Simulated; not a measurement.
Consider the hydrogenolysis of a C–C bond: `CC1=C(F)CC1` + H₂ → `FC1=CCC1` + CH₄.

Isolated molecules relaxed with PBE0-D4/def2-TZVP; ΔE leaves out vibrations. CBS: MP2 limit from def2 TZ/QZ plus the TZ coupled-cluster correction, frozen cores. This one scheme is used for every species. DFT in def2-TZVPP.

CCSD(T)/CBS gives -11.7 kcal/mol.

Problem. Another level gave -9.6 kcal/mol. Which?
A. ωB97M-V/def2-TZVPP
B. LDA (SPW92)/def2-TZVPP
C. BLYP/def2-TZVPP
D. MP2/def2-TZVPP

Solution. B. LDA (SPW92) -9.6, BLYP -13.6, ωB97M-V -11.9, MP2/def2-TZVPP -10.7 kcal/mol.

Largest T1 diagnostic among the species: 0.011.

In def2-TZVPP, CCSD(T) changes the Hartree–Fock value by +4.1 kcal/mol (the triples alone add +0.9 kcal/mol) and MP2 changes it by +5.3 kcal/mol. Leaving LDA and LC-ωPBE aside and taking each functional with its dispersion term where it has one, the values, not all of them listed here, spread over 3.4 kcal/mol, from B2PLYP to revPBE-D4. LDA lies +2.1 kcal/mol from PBE without D4.

CCSD(T)/CBS has its own doubt, a few kJ/mol and more with outer-core shells, so smaller differences from it don't rank the levels.

Wall-clock times of runs on species here (2 to 13 atoms): revPBE-D4/def2-TZVPP single point (4 runs), 0.1 to 4.9 s each; CCSD(T)/def2-TZVPP single point (4 runs), 0.1 s to 5.1 min each. They ran on 2 to 4 threads of Arm Neoverse V1 (where recorded). Some hosts were shared with other jobs. The program was a development build.
